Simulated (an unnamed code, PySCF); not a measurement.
Molecule: glyoxal, C2H2O2, net charge 0, singlet state. 
Coordinates optimised at B3LYP-D3(BJ)/def2-TZVP (unnamed code):
```xyz
6

C      0.0079     0.7617    -0.0144
C     -0.0079    -0.7617     0.0144
O      1.0376     1.3794    -0.0260
H     -0.9919     1.2360    -0.0234
O     -1.0376    -1.3794     0.0260
H      0.9919    -1.2360     0.0234
```
Charge 0, spin multiplicity 1.

Wanted: vertical ionisation energy (to the doublet state of charge +1; each state is the SCF solution reached for its spin; the UHF <S^2> is 0.89 for the doublet (pure: 0.75); for the doublet the Hartree-Fock reference is unstable and T1 is 0.034; for the singlet the Hartree-Fock reference is unstable and T1 is 0.016), in eV. Valence correlation only, unless marked. Open shells are spin-unrestricted. No spin-orbit coupling. No relativistic terms.  The program attaches cautions to a run behind CCSD/aug-cc-pVDZ: other roots. The program attaches cautions to a run behind CCSD(T)/aug-cc-pVDZ: other roots.

| level | program | vertical ionisation energy (eV) |
|---|---|---|
| HF/aug-cc-pVQZ | unnamed code | 9.83 |
| RI-HF/aug-cc-pVTZ | unnamed code | 9.83 |
| BHLYP/def2-TZVPD | unnamed code | 10.79 |
| RI-MP2/aug-cc-pVQZ | unnamed code | 12.27 |
| CCSD/aug-cc-pVDZ | unnamed code | 10.58 |
| CCSD(T)/aug-cc-pVDZ | unnamed code | 10.42 |

For comparison, minus the highest occupied orbital energy (PySCF): 9.47 eV at M06-2X/def2-TZVPD, 6.60 eV at r2SCAN/def2-TZVPD, 7.04 eV at TPSSh/def2-TZVPD.
